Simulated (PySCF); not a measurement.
Structure problem from calculated spectra and properties.

Formula: C4H8P; charge +1.

- UV, strongest line: among the 8 lowest singlet transitions: S5 at 8.10 eV (153 nm, f = 0.158) [TDDFT CAM-B3LYP/def2-SVPD]
- Polarisability: 60.8 au [CAM-B3LYP/def2-SVPD]
- Triplet: lowest triplet excitation (Tamm–Dancoff): 4.82 eV [TDA CAM-B3LYP/def2-SVPD]
- UV, first state: lowest singlet excitation: 6.46 eV (192 nm, f = 0.004) [TDDFT CAM-B3LYP/def2-SVPD]
- NMR, other nuclei: isotropic shieldings of nuclei other than C and H, by class: 497 (1 P) ppm [GIAO PBE0/pcSseg-1]
- Rotational structure: rotational constants A, B, C: 7.305, 3.031, 2.540 GHz [GFN2-xTB]
- 13C NMR: chemical shifts (computed TMS as zero) by class: 135.2 (2 C), 22.8 (1 C), 9.5 (1 C) ppm [GIAO PBE0/pcSseg-1]
- 1H NMR: chemical shifts (computed TMS as zero) by class: 9.08 (2 H), 5.46 (1 H), 3.15 (2 H), 1.25 (3 H) ppm [GIAO PBE0/pcSseg-1]

Electronic properties: PySCF, gas phase, density fitting. Levels stand in brackets. Isolated species at its GFN2-xTB geometry (one conformer only). NMR classes are plain means over equivalent atoms (diastereotopic ones count apart unless rotation or inversion swaps them), as if these changed places fast.

Question: What is the compound? Reason from the data.

Answer: Numbering: `[CH3:1][CH2:2][PH+:3]1[CH:4]=[CH:5]1`. 4 carbons fall into 3 classes; from least to most shielded: alkene CH carbon [C4/C5] (135.2 ppm, 2 C), chain sp3 carbon bound to phosphorus [C2] (22.8 ppm), methyl carbon [C1] (9.5 ppm). Hydrogen classes from least to most shielded: 2 H on 2 alkene CH carbons, C4/C5 (9.08 ppm), 1 H on a phosphonium phosphorus, P3 (5.46 ppm), 2 H on an sp3 carbon bound to phosphorus, C2 (3.15 ppm), 3 H on a methyl carbon, C1 (1.25 ppm, a mean of values up to 1.3 ppm apart in this geometry). The other shieldings belong to: 497 ppm, phosphonium phosphorus [P3]. S1 is mainly HOMO−1→LUMO (weight 0.90); the largest Löwdin shares of the orbital it empties are 0.28 on the phosphonium phosphorus, 0.19 on each of 2 atoms of one kind (alkene CH carbon) and 0.10 on the sp3 carbon bound to phosphorus, of the orbital it fills 0.37 on each of 2 atoms of one kind (alkene CH carbon) and 0.10 on the phosphonium phosphorus. The optimised geometry has point group Cs and is an asymmetric top. Structure: `CC[PH+]1C=C1`. Computed isomers that give other values at the same levels: `C1=CC[PH2+]C1` (13C chemical shifts (computed TMS as zero) by class: 135.1 (2 C), 28.5 (2 C) ppm); `CCC1=C[PH2+]1` (13C chemical shifts (computed TMS as zero) by class: 145.8 (1 C), 107.1 (1 C), 23.3 (1 C), 14.6 (1 C) ppm); `C#CC[PH2+]C` (13C chemical shifts (computed TMS as zero) by class: 92.7 (1 C), 67.9 (1 C), 12.2 (1 C), -0.9 (1 C) ppm). The assignments are read from this structure; whether some other isomer fits the data as well wasn't checked.

Shape of the structure used: `[CH3:1][CH2:2][PH+:3]1[CH:4]=[CH:5]1`: C1–C2–P3–C4 -26°.

Wall times with 13 atoms in the input: PBE0/pcSseg-1 NMR shielding (4 runs), 11 to 48 s each; TDDFT CAM-B3LYP/def2-SVPD, 23 s. They ran on one thread of Arm Neoverse V1 or Arm Neoverse V2 (where recorded). This isn't a like-for-like benchmark. Some hosts were shared, so the times are rough.
